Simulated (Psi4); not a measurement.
# UHSE06/def2-TZVPPD run of O2F (SMILES [O]OF)

Aim: the vertical ionisation energy of O2F at UHSE06/def2-TZVPPD, from 2 runs. 

The results are computed with Psi4 1.11.

2 further runs of the same task are left out: 2 set aside as unsound or not needed.

**1. The system as given**

O2F: 3 atoms, total charge 0, spin state doublet. As SMILES, `[O]OF`. Geometry: relaxed at PBE0-D4/def2-TZVP.

Bond lengths: O1–O2 1.181 Å. A long bond or contact: O2–F3 1.573 Å.

**2. Energy and gradient at UHSE06/def2-TZVPPD**

File run.py:

```python
import psi4

psi4.set_memory(1600000000)
psi4.set_num_threads(1)
psi4.set_output_file('psi4.out', False)

molecule = psi4.geometry("""
0 2
O
O 1 1.181137
F 2 1.573215 1 111.00452
symmetry c1
no_reorient
no_com
""")

psi4.set_options({
    'basis': 'def2-TZVPPD',
    'reference': 'uks',
    'puream': True,
    'e_convergence': 1e-09,
    'd_convergence': 1e-08,
    'scf_type': 'pk',
    'dft_radial_points': 99,
    'dft_spherical_points': 590,
    'maxiter': 100,
})

energy_value, wavefunction = psi4.gradient('hse06', return_wfn=True)
psi4.oeprop(wavefunction, 'WIBERG_LOWDIN_INDICES', 'LOWDIN_CHARGES', 'DIPOLE')
print('gradient / Eh bohr^-1')
print(energy_value.np.round(6))
print(f'energy = {wavefunction.energy():.10f} Eh')
```

On the command line:

```
$ python run.py
```

psi4.out:

```text
[...]
  Running in c1 symmetry.
[...]
  Nuclear repulsion =   69.596685161349086
[...]
  Multiplicity = 2
[...]
  Nalpha       = 13
  Nbeta        = 12
[...]
    Number of basis functions: 120
[...]
   @UKS iter   1:  -249.87637437326015   -3.17031e-01   4.00678e-03 DIIS/ADIIS
[...]
   @UKS iter  17:  -249.95258208201543   -6.11067e-12   5.71606e-09 DIIS
[...]
   @S^2 Observed:                7.873014246E-01
[...]
    Orbital Energies [Eh]
    ---------------------
    Alpha Occupied:
       1A    -24.767919     2A    -19.464666     3A    -19.383003
       4A     -1.408165     5A     -1.171132     6A     -0.878977
       7A     -0.639777     8A     -0.627951     9A     -0.610113
      10A     -0.422742    11A     -0.407880    12A     -0.381624
      13A     -0.341360
    Alpha Virtual:
      14A     -0.152198    15A      0.034950    16A      0.042410
      17A      0.054871    18A      0.063415    19A      0.111816
      20A      0.114215    21A      0.116974    22A      0.138765
      23A      0.140612    24A      0.173775    25A      0.193493
[...]
  @UKS Final Energy:  -249.95258208201543
   => Energetics <=
    Nuclear Repulsion Energy =             69.5966851613490860
    One-Electron Energy =                -483.5707863598439644
    Two-Electron Energy =                 185.0381731272039758
    DFT Exchange-Correlation Energy =     -21.0166540107245474
    Empirical Dispersion Energy =           0.0000000000000000
    VV10 Nonlocal Energy =                  0.0000000000000000
    Total Energy =                       -249.9525820820154252
[...]
  -Total Gradient:
     Atom            X                  Y                   Z
    ------   -----------------  -----------------  -----------------
       1        0.000176949175     0.001537971150    -0.000000000000
       2        0.001775720938    -0.002416842011    -0.000000000000
       3       -0.001935022584     0.000891458009    -0.000000000000
[...]
 Multipole Moments:
 ------------------------------------------------------------------------------------
     Multipole            Electronic (a.u.)      Nuclear  (a.u.)        Total (a.u.)
 ------------------------------------------------------------------------------------
 L = 1.  Multiply by 2.5417464519 to convert [e a0] to [Debye]
 Dipole X            :          0.3000281           -0.8745064           -0.5744783
 Dipole Y            :         -0.3992762            0.6874175            0.2881413
 Dipole Z            :          0.0000000            0.0000000            0.0000000
 Magnitude           :                                                    0.6426902
[...]
```

The script printed:

```text
gradient / Eh bohr^-1
[[ 0.000177  0.001538 -0.      ]
 [ 0.001776 -0.002417 -0.      ]
 [-0.001935  0.000891 -0.      ]]
energy = -249.9525820820 Eh
```

Run time: 42 s. Hardware: 1 thread of Intel Xeon 6975P-C (Granite Rapids), shared host; peak memory 0.91 GiB.

**3. The singlet cation**

File job.json:

```json
{
 "schema_name": "qcschema_input",
 "schema_version": 1,
 "molecule": {
  "schema_name": "qcschema_molecule",
  "schema_version": 2,
  "symbols": ["O", "O", "F"],
  "geometry": [1.76387036, -0.55830069, 0.91130153, 0.2518438, 0.94083795, 0.24175266, -2.01567637, -0.38253726, -1.15303529],
  "molecular_charge": 1,
  "molecular_multiplicity": 1,
  "fix_symmetry": "c1"
 },
 "driver": "gradient",
 "model": {
  "method": "hse06",
  "basis": "def2-TZVPPD"
 },
 "keywords": {
  "puream": true,
  "e_convergence": 1e-09,
  "d_convergence": 1e-08,
  "scf_type": "pk",
  "dft_radial_points": 99,
  "dft_spherical_points": 590
 }
}
```

On the command line:

```
$ psi4 --qcschema job.json -n 1 --memory 1600MB
```

stdout:

```text
[...]
  Running in c1 symmetry.
[...]
  Nuclear repulsion =   69.596692193105000
[...]
  Multiplicity = 1
[...]
  Nalpha       = 12
  Nbeta        = 12
[...]
    Number of basis functions: 120
[...]
   @RKS iter   1:  -249.27982414250201    2.79520e-01   5.52615e-03 DIIS/ADIIS
[...]
   @RKS iter  14:  -249.47353098496799   -8.81073e-13   2.65473e-09 DIIS
[...]
    Orbital Energies [Eh]
    ---------------------
    Doubly Occupied:
       1A    -25.159147     2A    -19.914103     3A    -19.823434
       4A     -1.802086     5A     -1.536681     6A     -1.243961
       7A     -1.006285     8A     -0.985501     9A     -0.983518
      10A     -0.760188    11A     -0.758562    12A     -0.750664
[...]
  @RKS Final Energy:  -249.47353098496799
   => Energetics <=
    Nuclear Repulsion Energy =             69.5966921931049995
    One-Electron Energy =                -473.8652820789711768
    Two-Electron Energy =                 175.4086146403704163
    DFT Exchange-Correlation Energy =     -20.6135557394722468
    Empirical Dispersion Energy =           0.0000000000000000
    VV10 Nonlocal Energy =                  0.0000000000000000
    Total Energy =                       -249.4735309849679936
[...]
 Multipole Moments:
 ------------------------------------------------------------------------------------
     Multipole            Electronic (a.u.)      Nuclear  (a.u.)        Total (a.u.)
 ------------------------------------------------------------------------------------
 L = 1.  Multiply by 2.5417464519 to convert [e a0] to [Debye]
 Dipole X            :         -0.2297545            1.0974127            0.8676582
 Dipole Y            :          0.0059449            0.1816294            0.1875744
 Dipole Z            :          0.0000000           -0.0000000            0.0000000
 Magnitude           :                                                    0.8877021
[...]
  -Total Gradient:
     Atom            X                  Y                   Z
    ------   -----------------  -----------------  -----------------
       1        0.083151007908    -0.081840918698    -0.000000000000
       2       -0.039221838793     0.107395798706    -0.000000000000
       3       -0.043933992042    -0.025581116047    -0.000000000000
[...]
```

The result, in JSON:

```text
{
 "driver": "gradient",
 "model": {
  "method": "hse06",
  "basis": "def2-TZVPPD"
 },
 "success": true,
 "return_result": [0.08315100790821306, -0.08184091869761884, -2.8169423791187052e-14, -0.03922183879256427, 0.1073957987057676, -1.548268254669695e-14, -0.04393399204160908, -0.025581116047248484, -5.416298607023514e-14],
 "properties": {
  "calcinfo_nbasis": 120,
  "calcinfo_nmo": 120,
  "calcinfo_nalpha": 12,
  "calcinfo_nbeta": 12,
  "calcinfo_natom": 3,
  "nuclear_repulsion_energy": 69.596692193105,
  "return_energy": -249.473530984968,
  "return_gradient": [0.08315100790821306, -0.08184091869761884, -2.8169423791187052e-14, -0.03922183879256427, 0.1073957987057676, -1.548268254669695e-14, -0.04393399204160908, -0.025581116047248484, -5.416298607023514e-14],
  "scf_one_electron_energy": -473.8652820789712,
  "scf_two_electron_energy": 175.40861464037042,
  "scf_xc_energy": -20.613555739472247,
  "scf_dipole_moment": [0.8676582446882042, 0.18757436841159125, 1.0504067890661079e-14],
  "scf_total_energy": -249.473530984968,
  "scf_total_gradient": [0.08315100790821306, -0.08184091869761884, -2.8169423791187052e-14, -0.03922183879256427, 0.1073957987057676, -1.548268254669695e-14, -0.04393399204160908, -0.025581116047248484, -5.416298607023514e-14],
  "scf_iterations": 14
 }
}
```

Run time: 29 s. Hardware: 1 thread of Intel Xeon 6975P-C (Granite Rapids), shared host; peak memory 0.91 GiB.

**4. Results**

Level: UHSE06/def2-TZVPPD.

| quantity | value |
| --- | --- |
| doublet O2F: total energy | -249.95258 Eh |
| doublet O2F: dipole moment | 1.63 D |
| doublet O2F: HOMO energy (highest over α and β) | -9.29 eV |
| doublet O2F: LUMO energy (lowest over α and β) | -4.55 eV |
| doublet O2F: ⟨S²⟩ | 0.787 |
| doublet O2F: largest force on an atom | 0.154 eV/Å |
| singlet cation: total energy | -249.47353 Eh |
| singlet cation: HOMO energy | -20.43 eV |
| singlet cation: LUMO energy | -16.67 eV |
| singlet cation: HOMO–LUMO gap | 3.75 eV |
| singlet cation: largest force on an atom | 5.999 eV/Å |
| vertical ionisation energy (to the singlet cation) | 13.036 eV |

What this shows: The vertical ionisation energy comes to 13.04 eV (1258 kJ/mol). Only the singlet of the ionised species was computed; a triplet could lie lower.
